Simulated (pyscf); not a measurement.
Elementary routes open to H₂N–BH–Cl (SMILES NBCl) + HCl (SMILES Cl) in the gas phase (singlet surface):
A. H₂N–B(Cl)–Cl (SMILES NB(Cl)Cl) + H₂ (SMILES [H][H]) (B–H, Cl–H broken; B–Cl, H–H formed)
B. Cl–BH–Cl (SMILES ClBCl) + NH₃ (SMILES N) (Cl–H, B–N broken; B–Cl, H–N formed)

Optimised with ωB97X-D3(BJ)/def2-SVP in PySCF.

Task: Rank the routes by free-energy barrier at 298 K, lowest first, for ωB97M-D3(BJ)/def2-TZVP energies (ideal gas, 1 atm, RRHO with modes under 100 cm⁻¹ raised to 100, one conformer, R ln 2 for chiral ones without a mode under 150 cm⁻¹).

Result: B (1.11 eV), A (1.86 eV)

Route B is the fastest of these, ahead of the next by 0.74 eV. The most stable products are those of A (ΔG = -0.57 eV), whose barrier is 0.74 eV higher: the kinetic and the thermodynamic product differ. At 1200 K B is still the fastest. B: On the product side the descent ends in an adduct with a B–N contact (not fully relaxed), 1.25 eV under the separated species and 1.44 eV under the saddle at ωB97X-D3(BJ)/def2-TZVP. Only these routes are compared; each barrier is that of the saddle found, and lower ones may exist.
